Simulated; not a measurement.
**Al2H+ (quintet): trial inputs and their diagnosis**

1 input is run for Al2H+ (quintet) as typed; the log has to tell whether the result can be used and what must change.

Method: the settings change from run to run; program: unnamed code, Gaussian basis.

22 further runs of the same task are left out: 9 that didn't finish, 13 set aside as unsound or not needed.

## Step 1: The system

The geometry is a PBE0/def2-TZVP stationary point (not a proven minimum) of the parent state, kept for this charge and spin.

3 atoms, charge 1, spin multiplicity 5.

Atoms are counted from 1 here; the program's logs count them from 0.

Bond lengths: Al1–Al2 2.360 Å, Al1–H3 1.583 Å. Angles: Al2–Al1–H3 180.0°.

Geometry (Å):

```xyz
3
Al2H
Al    0.0000    0.0000    0.2591
Al    0.0000    0.0000   -2.1014
H     0.0000    0.0000    1.8423
```

## Step 2: Input 1

in.yaml

```yaml
crystal:
  periodic: [false, false, false]
  atoms:
    - {symbol: Al, position_ang: [0.000000, 0.000000, 0.259056]}
    - {symbol: Al, position_ang: [0.000000, 0.000000, -2.101360]}
    - {symbol: H, position_ang: [0.000000, 0.000000, 1.842303]}
basis:
  gaussian: {orbitals: STO-3G}
total_charge: 1
magnetization: {spin_polarized: false, initial_magnetization: 4}
correlation: {method: CCSDT(Q), electrons: valence}
accuracy: high
scf: {lower_state_search: light}
```

On the command line:

```
> dft run in.yaml --threads 1 --pin off --events-out ev --progress --plain --max-ram 2393MiB
```

The program printed:

```text
Error: YAML parse error: error: line 11 column 23: unknown variant `CCSDT(Q)`, expected one of mp2, rpa, ccsd, ccsd_t, bccd, bccd_t, ccsdt, ccsdt_q, ccsdt_q_b, ccsdtq, fci, sc_nevpt2, fic_nevpt4_sd, fic_mrcisd_q, fic_mrcisd_q_relaxed
  --> <input>:11:23
   |
 9 | total_charge: 1
10 | magnetization: {spin_polarized: false, initial_magnetization: 4}
11 | correlation: {method: CCSDT(Q), electrons: valence}
   |                       ^ unknown variant `CCSDT(Q)`, expected one of mp2, rpa, ccsd, ccsd_t, bccd, bccd_t, ccsdt, ccsdt_q, ccsdt_q_b, ccsdtq, fci, sc_nevpt2, fic_nevpt4_sd, fic_mrcisd_q, fic_mrcisd_q_relaxed
12 | accuracy: high
13 | scf: {lower_state_search: light}
   |
```

It took 0.03 s on 1 thread of Arm Neoverse V1, shared host.

**Diagnosis.** The run was refused. The method's name isn't one that the program knows. To mend it, name one from the list in the message.

## Step 3: How the runs ended

| input | level | ended | cause | time |
| --- | --- | --- | --- | --- |
| 1 | 'CCSDT(Q)'/STO-3G | refused | the method's name isn't one that the program knows | 0.03 s |

1 refused.
